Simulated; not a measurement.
## Na3Sr: from a trial structure to a relaxed crystal

Computed with DFT PBE, scalar-relativistic, plane waves, PAW. Cutoff 420 eV, Γ-centred k mesh, Gaussian smearing, no spin polarisation in the final step.

The start puts Na3Sr on the Cu3Au (L1_2) structure type (Pm-3m, No. 221), with Sr in place of Au, Na in place of Cu, at a guessed volume.

```
CELL_PARAMETERS angstrom
4.52387 0.00000 0.00000
0.00000 4.52387 0.00000
0.00000 0.00000 4.52387
ATOMIC_POSITIONS crystal
Na 0.00000 0.50000 0.50000
Na 0.50000 0.00000 0.50000
Na 0.50000 0.50000 0.00000
Sr 0.00000 0.00000 0.00000
```

Steps on the 4×4×4 mesh (4 atoms). 9 of 9 steps are shown, and the free energy counts from the last. Trial steps that were taken back and renewals of the plane-wave basis can be among the rows.

| step | ΔF (meV/atom) | V (Å³/atom) | P (GPa) |
| --- | --- | --- | --- |
| 1 | 623.0 | 23.15 | 16.41 |
| 2 | 338.3 | 26.70 | 9.80 |
| 3 | 159.3 | 30.60 | 5.26 |
| 4 | 66.2 | 34.86 | 1.92 |
| 5 | 48.6 | 37.88 | -0.02 |
| 6 | 17.4 | 37.88 | 1.30 |
| 7 | 4.3 | 40.13 | 0.60 |
| 8 | 0.1 | 42.25 | 0.07 |
| 9 | 0.0 | 42.25 | 0.07 |

A final relaxation ran on a 8×8×8 mesh. The relaxed crystal, Pm-3m (No. 221):

Space group Pm-3m (No. 221). a = 5.545 Å, b = 5.545 Å, c = 5.545 Å, α = 90.00°, β = 90.00°, γ = 90.00°
```tsv
atom	site	symmetry	x	y	z
Na	3c	4/mm.m	0.0000	0.5000	0.5000
Sr	1a	m-3m	0.0000	0.0000	0.0000
```

- Volume per atom: 42.63 Å³
- Density: 1.52 g/cm³
- Energy over the elements: 0.05 eV/atom
- Gap on the 8×8×8 mesh: 0 eV (a metal)

The zero of energy is the elements' standard structures at the same level; no fitted shifts are applied.

The final run used a 8×8×8 mesh on its 4-atom cell and 0.10 eV smearing. For metals, differences of a few meV/atom aren't resolved.

A structure relaxed within its symmetry needn't be a true minimum.

Cost: 3 runs of about 0.82 core-minutes in all, on Arm Neoverse V1 (shared hosts).